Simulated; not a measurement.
Rock-salt ZrC was calculated with HSE06 (PAW).

Settings: plane-wave cutoff 520 eV, 12×12×12 k mesh, Fermi–Dirac smearing of a width set by the program, scalar-relativistic PAW data made under PBE.

Computed at the level's own relaxed cell.

Hill averages of the elastic tensor: K = 237.5 GPa, G = 183.3 GPa. Volume 12.901 Å³/atom, mean atomic mass 51.617 u.

**Question.** Work out the density, the sound velocities of a polycrystal and the elastic Debye temperature, and Pugh's ratio at this level.

**Answer.** ρ = 1.66054 × 51.617/12.901 = 6.644 g/cm³. v_l = √[(K + 4G/3)/ρ] = 8.517 km/s and v_t = √(G/ρ) = 5.253 km/s. The mean follows from 3/v_m³ = 1/v_l³ + 2/v_t³: v_m = 5.795 km/s. Θ_D = (ħ/k_B) v_m (6π²/V)^(1/3) = 76.38 K Å s/km × 5.795 × 1.6619 Å⁻¹ = 736 K, counting all atoms of the cell. K/G = 1.30, to be set beside Pugh's rough bound of 1.75 between brittle and ductile metals.

Note: hybrids on metals are sensitive to the k mesh.
